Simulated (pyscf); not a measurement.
Substitution at S: H₃C–SH (SMILES CS) + CH₃• (SMILES [CH3]) → CH₃• (SMILES [CH3]) + H₃C–SH (SMILES CS)

Gas phase, doublet surface, charge 0. Bonds broken: C1–S2. Bonds formed: S2–C3. Single points on ωB97X-D3(BJ)/def2-SVP structures (PySCF, gas phase). MP2 and CC: frozen core, UHF for open shells. ΔMP2 is the change of the MP2 total energy from the triple- to the quadruple-zeta basis.

Transition state (Å):

```xyz
10

C     -1.9325     0.6005    -0.1638
S     -0.4955    -0.3058     1.0195
C      0.6132    -0.3002    -0.4777
H     -2.8195     0.6616     0.4815
H     -2.1223    -0.0239    -1.0512
H     -1.5729     1.6024    -0.4395
H      1.6263    -0.5277    -0.1187
H      0.2860    -1.0797    -1.1796
H      0.5790     0.6810    -0.9755
H     -1.5355    -1.2451     1.1544
```

One imaginary mode, 908i cm⁻¹; descent along it reached the two sides named.

```
bond   change  reactant side (Å)  saddle  product side
-----  ------  -----------------  ------  ------------
C1–S2  breaks              1.813   2.070           3.8
S2–C3   forms                3.5   1.863         1.812
```

Electronic energies relative to the separated reactants (kcal/mol):

```csv
level,barrier,reaction energy,reverse barrier
ωB97X-D3(BJ)/def2-TZVP,25.2,0.0,25.2
PBE/def2-TZVP,18.0,0.0,18.0
r²SCAN/def2-TZVP,23.5,0.0,23.5
B3LYP-D3(BJ)/def2-TZVP,23.6,0.0,23.6
PBE0-D3(BJ)/def2-TZVP,22.0,0.0,22.0
M06-2X/def2-TZVP,26.2,0.0,26.2
ωB97M-D3(BJ)/def2-TZVP,26.1,0.0,26.1
HF/def2-TZVP,50.8,0.0,50.8
MP2/def2-QZVPP,26.4,0.0,26.4
CCSD/def2-TZVPP,31.7,0.0,31.7
CCSD(T)/def2-TZVPP,28.2,0.0,28.2
CCSD(T)/def2-TZVPP + ΔMP2(QZVPP),26.7,0.0,26.7
```

With CCSD(T)/def2-TZVPP + ΔMP2(QZVPP) energies and thermal terms (ideal gas, 1 atm, RRHO with modes under 100 cm⁻¹ raised to 100, one conformer, R ln 2 for chiral ones without a mode under 150 cm⁻¹), in kcal/mol:

```json
[
 {"T (K)": "298", "ΔH‡": "27.7", "ΔG‡": "37.8", "ΔH": "0.0", "ΔG": "0.0"},
 {"T (K)": "600", "ΔH‡": "27.5", "ΔG‡": "48.3", "ΔH": "0.0", "ΔG": "0.0"},
 {"T (K)": "900", "ΔH‡": "27.8", "ΔG‡": "58.6", "ΔH": "0.0", "ΔG": "0.0"},
 {"T (K)": "1200", "ΔH‡": "28.4", "ΔG‡": "68.8", "ΔH": "0.0", "ΔG": "0.0"}
]
```

One saddle was located; it need not be the lowest between these sides. The angle at the attacked S is 87° (front-side attack). The CCSD(T) − MP2 part came from the unnamed code, without density fitting, on the same reference.
